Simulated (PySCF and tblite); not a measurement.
The numbers below are computed, except where a source is named.
2-methoxyethanol, C3H8O2, numbered as in [CH3:1][O:2][CH2:3][CH2:4][OH:5].

Search: ETKDG and KDG, MMFF94s, GFN2-xTB, 150 starts; geometries at GFN2-xTB. Weights use LC-wPBE-D3(BJ)/def2-SVPD (IEF-PCM, acetonitrile) energies plus GFN2-xTB zero-point and thermal terms (modes under about 100 cm⁻¹ blended into free rotors). Symmetry numbers and mirror images are counted. Conformers within 3 kcal/mol (GFN2-xTB free energy) were kept, 4 at most. GIAO shieldings: wB97X-D/pcSseg-1 (IEF-PCM, acetonitrile). Shifts are against TMS (¹H), TMS (¹³C) at the same level. Run with PySCF (density fitting) and tblite.

Torsions listed: C1–O2–C3–C4, O2–C3–C4–O5, C3–C4–O5–H5. Of a mirror pair one member is shown.

| conformer | shape | symmetry | E(GFN2) kcal/mol | E(DFT) kcal/mol |
| --- | --- | --- | --- | --- |
| 1 | 179°, -63°, 51° | C1 (pair) | 0.00 | 0.00 |
| 2 | 80°, 58°, -40° | C1 (pair) | 0.37 | 0.84 |
| 3 | -178°, -177°, 62° | C1 (pair) | 1.59 | 1.75 |
| 4 | 73°, 173°, -60° | C1 (pair) | 1.12 | 2.76 |

Task: How much do the weights at 298.15 K and the averaged shift of C4 depend on how the conformers are weighted?

Result: 
```json
{"weighting": "DFT energy with thermal terms, symmetry and mirror images (full scheme)", "1 (%)": "76", "2 (%)": "17", "3 (%)": "7", "4 (%)": "1", "δ (ppm)": "66.6", "rms dipole (D)": "3.12"}
{"weighting": "DFT energy with symmetry and mirror images", "1 (%)": "77", "2 (%)": "19", "3 (%)": "4", "4 (%)": "1", "δ (ppm)": "66.5", "rms dipole (D)": "3.13"}
{"weighting": "bare DFT energy", "1 (%)": "77", "2 (%)": "19", "3 (%)": "4", "4 (%)": "1", "δ (ppm)": "66.5", "rms dipole (D)": "3.13"}
{"weighting": "GFN2-xTB energy with symmetry and mirror images", "1 (%)": "57", "2 (%)": "30", "3 (%)": "4", "4 (%)": "9", "δ (ppm)": "65.7", "rms dipole (D)": "3.00"}
{"weighting": "GFN2-xTB free energy", "1 (%)": "56", "2 (%)": "28", "3 (%)": "6", "4 (%)": "10", "δ (ppm)": "65.8", "rms dipole (D)": "2.98"}
{"weighting": "leading conformer alone", "1 (%)": "100", "2 (%)": "0", "3 (%)": "0", "4 (%)": "0", "δ (ppm)": "67.7", "rms dipole (D)": "3.15"}
{"weighting": "equal weights", "1 (%)": "25", "2 (%)": "25", "3 (%)": "25", "4 (%)": "25", "δ (ppm)": "65.5", "rms dipole (D)": "2.67"}
{"weighting": "full scheme, search stopped after three starts", "1 (%)": "0", "2 (%)": "100", "3 (%)": "0", "4 (%)": "0", "δ (ppm)": "61.6", "rms dipole (D)": "3.14"}
```

The largest departure from the full scheme, 5.0 ppm, comes with: full scheme, search stopped after three starts.

The calculation behind this (13 atoms in its input) took 72 s of wall time on one thread of Arm Neoverse V1. The host was shared with other jobs, which can slow a run.
